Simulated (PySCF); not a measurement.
Match the calculated data to a structure.

All candidates are C4H8P (charge +1).

| technique | computed result |
| --- | --- |
| 13C NMR | chemical shifts (computed TMS as zero) by class: 92.7 (1 C), 67.9 (1 C), 12.2 (1 C), -0.9 (1 C) ppm [GIAO PBE0/pcSseg-1] |
| UV, strongest line | among the 8 lowest singlet transitions: S6 at 7.78 eV (159 nm, f = 0.030) [TDDFT CAM-B3LYP/def2-SVPD] |
| Triplet | lowest triplet excitation (Tamm–Dancoff): 5.36 eV [TDA CAM-B3LYP/def2-SVPD] |
| UV, first state | lowest singlet excitation: 6.34 eV (196 nm, f = 0.000) [TDDFT CAM-B3LYP/def2-SVPD] |
| NMR, other nuclei | isotropic shieldings of nuclei other than C and H, by class: 377 (1 P) ppm [GIAO PBE0/pcSseg-1] |
| Rotational structure | rotational constants A, B, C: 7.074, 2.472, 2.034 GHz [GFN2-xTB] |

Gas-phase values; electronic properties from PySCF, density fitting. Levels stand in brackets. Geometry: GFN2-xTB, one conformer, isolated ion. Each NMR value is the plain mean over a class of atoms that symmetry, rotation or inversion makes alike.

Task: Which candidate is it?
A. `CCC1=C[PH2+]1`
B. `C1=CC[PH2+]C1`
C. `CC[PH+]1C=C1`
D. `C#CC[PH2+]C`

Result: D. It is `C#CC[PH2+]C`. Numbering: `[CH:1]#[C:2][CH2:3][PH2+:4][CH3:5]`. 4 carbons fall into 4 classes; from least to most shielded: terminal alkyne carbon [C1] (92.7 ppm), alkyne carbon [C2] (67.9 ppm), sp3 carbon bound to phosphorus [C3] (12.2 ppm), sp3 carbon bound to phosphorus [C5] (-0.9 ppm). The other shieldings belong to: 377 ppm, phosphonium phosphorus [P4]. The optimised geometry has point group C1 and is an asymmetric top.

The others, at the same levels:
- `CC[PH+]1C=C1` fails: it has 3 carbon classes against 4; its computed 13C shifts are 135.2 (2 C), 22.8 (1 C), 9.5 (1 C) ppm, lowest triplet excitation (Tamm–Dancoff) is 4.82 eV (against 5.36 eV) and strongest line among the 8 lowest singlet transitions is S5 at 8.10 eV (153 nm, f = 0.158) (against S6 at 7.78 eV).
- `CCC1=C[PH2+]1` fails: its computed 13C shifts are 145.8 (1 C), 107.1 (1 C), 23.3 (1 C), 14.6 (1 C) ppm and rotational constant A is 8.200 GHz (against 7.074 GHz).
- `C1=CC[PH2+]C1` fails: it has 2 carbon classes against 4; its computed 13C shifts are 135.1 (2 C), 28.5 (2 C) ppm, lowest singlet excitation is 6.51 eV (191 nm, f = 0.000) (against 6.34 eV) and lowest triplet excitation (Tamm–Dancoff) is 4.52 eV (against 5.36 eV).

Each candidate is one conformer, not necessarily the lowest. Dipoles, sizes and rotational constants follow the conformer. The torsions of the flexible species, by atom-mapped SMILES:
- `[CH:1]#[C:2][CH2:3][PH2+:4][CH3:5]`: C2–C3–P4–C5 59°
- `[CH3:1][CH2:2][PH+:3]1[CH:4]=[CH:5]1`: C1–C2–P3–C4 -26°
- `[CH3:1][CH2:2][C:3]1=[CH:4][PH2+:5]1`: C1–C2–C3–C4 -128°

Wall-clock times with 13 atoms in the input: PBE0/pcSseg-1 NMR shielding (4 runs), 11 to 48 s each; TDDFT CAM-B3LYP/def2-SVPD (3 runs), 23 to 49 s each; TDDFT B3LYP/def2-SVPD, 53 s. They ran on one thread of Arm Neoverse V1 or Arm Neoverse V2 (where recorded). Each time covers all that its run computed. Some hosts were shared with other jobs.
